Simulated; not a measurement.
Input file:

```yaml
crystal:
  periodic: [false, false, false]
  atoms:
    - {symbol: Ge, position_ang: [0.000000, 0.000000, 0.000000]}
    - {symbol: As, position_ang: [0.000000, 0.000000, 2.531100]}
basis:
  gaussian: {orbitals: cc-pVDZ}
magnetization: {spin_polarized: false, initial_magnetization: 6}
correlation: {method: ccsd_t, electrons: valence}
```

```sh
$ dft run in.yaml --threads 1 --pin off --events-out ev --progress --plain --max-ram 2393MiB
```

(1) What does the program do with this input?

Results:

(1) Refused. The input was made wrong on purpose (multiplicity of wrong parity), so the run isn't a sound calculation of what was asked.
```
Error: a molecule whose nuclei and cores have a total charge of 65 cannot have a net charge of 0 together with 6 unpaired electrons
```

Cost: the CCSD(T)/cc-pVDZ run behind this (2 atoms in its input) lasted 0.03 s of wall time on one thread of Arm Neoverse V2. The host was shared, so the time is rough. The program was a development build.
